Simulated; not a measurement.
Compare A (`N=C(CN)CF`) with its isomer B (`CC(=N)C(N)F`).

Program: an electronic-structure code. Geometries: PBE0-D4/def2-TZVP. ΔE: electronic, gas phase. CCSD(T)/CBS adds triple-zeta CCSD(T) − MP2 to the extrapolated MP2 energy (def2 sets, frozen cores). Functionals use def2-TZVPP. B3LYP here is the variant with VWN-RPA as its local correlation; programs differ in this. Each species was taken in one conformer, which may not be the lowest.

A:

```xyz
13

N    -0.3585    1.6352   -0.4624
C    -0.4667    0.4059   -0.2003
C     0.6850   -0.5037    0.1669
N     1.9159    0.2445    0.3183
C    -1.8247   -0.2259   -0.3150
F    -1.9943   -1.2396    0.6131
H     0.6347    1.8855   -0.4148
H     0.3972   -1.0867    1.0501
H     0.8002   -1.2345   -0.6417
H     2.7218   -0.3200    0.0938
H     2.0295    0.5786    1.2658
H    -2.5964    0.5298   -0.1631
H    -1.9437   -0.6692   -1.3106
```

B:

Z-matrix (Å, degrees):
```
C
C 1 1.492
H 1 1.088 2 109.4
H 1 1.094 2 110.7 3 -121.0
H 1 1.092 2 110.6 3 121.2
N 2 1.264 1 121.0 3 -4.1
C 2 1.523 1 116.3 3 173.6
H 6 1.022 2 109.5 1 178.9
N 7 1.404 2 112.4 1 160.0
F 7 1.409 2 107.7 1 35.3
H 7 1.096 2 109.4 1 -78.4
H 9 1.012 7 112.2 2 -63.8
H 9 1.009 7 112.8 2 171.3
```

Problem. Which is lower in electronic energy at CCSD(T)/CBS, and by how much? (Best estimate.)

Solution. The calculation gave: B, by 45.0 kJ/mol.

Problem. Give E(B) − E(A) in kJ/mol with B3LYP-D4, ωB97M-V, B2PLYP, HF/def2-TZVPP, CCSD/def2-TZVPP, PBE0-D4, MP2/def2-TZVPP. (An estimate is asked.)

Solution. Computed: B3LYP-D4 -45.7, ωB97M-V -47.4, B2PLYP -45.8, HF/def2-TZVPP -40.6, CCSD/def2-TZVPP -43.8, PBE0-D4 -46.3, MP2/def2-TZVPP -47.0. None reverses the order clearly.

Largest T1 diagnostic: 0.012.

In def2-TZVPP, CCSD(T) changes the Hartree–Fock value by −4.7 kJ/mol (the triples alone add −1.5 kJ/mol) and MP2 changes it by −6.4 kJ/mol.

Wall times of runs on species here (13 atoms): PBE0-D4/def2-TZVPP single point (2 runs), 2.2 to 3.5 s each; B3LYP-D4/def2-TZVPP single point (2 runs), 3.8 to 6 s each; wB97M-V/def2-TZVPP single point (2 runs), 8 to 14 s each; PBE0-D4/def2-TZVP relaxation (2 runs), 33 to 49 s each; CCSD(T)/def2-TZVPP single point (2 runs), 3.2 to 6.7 min each. They ran on 4 threads of Arm Neoverse V1 or Intel Xeon Platinum 8488C. The hosts were shared, and the program was a development build.
